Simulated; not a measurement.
# Smallest direct gap on the k points sampled of spinel ZnGa2O4 at several levels of theory

No measured gap is used here.

```csv
level (code),value (eV),cell (Å³/atom)
PBE,2.80,10.34
rVV10,[?],10.88
r²SCAN,3.39,10.34
CAM-B3LYP,7.73,10.34
Hartree–Fock,13.66,10.34
```

Some entries are withheld; supply them.


- rVV10, value (eV): 2.29

At these levels the smallest gap is indirect and lower: PBE 2.61, rVV10 2.10, r²SCAN 3.21, CAM-B3LYP 7.53, Hartree–Fock 13.44 eV. Computed values are for a static lattice. Levels without +SOC have no spin–orbit coupling; where heavier elements are present it shifts gaps, mostly down, and can invert bands.  Values are at the measured cell (atoms relaxed with PBEsol); rVV10 at the level's own relaxed cell; CAM-B3LYP and Hartree–Fock are at the same measured cell as PBE and r²SCAN. Cutoffs and k meshes differ between the levels. The program's density-functional and Hartree–Fock values are scalar-relativistic unless marked +SOC, with PAW data made under PBE.
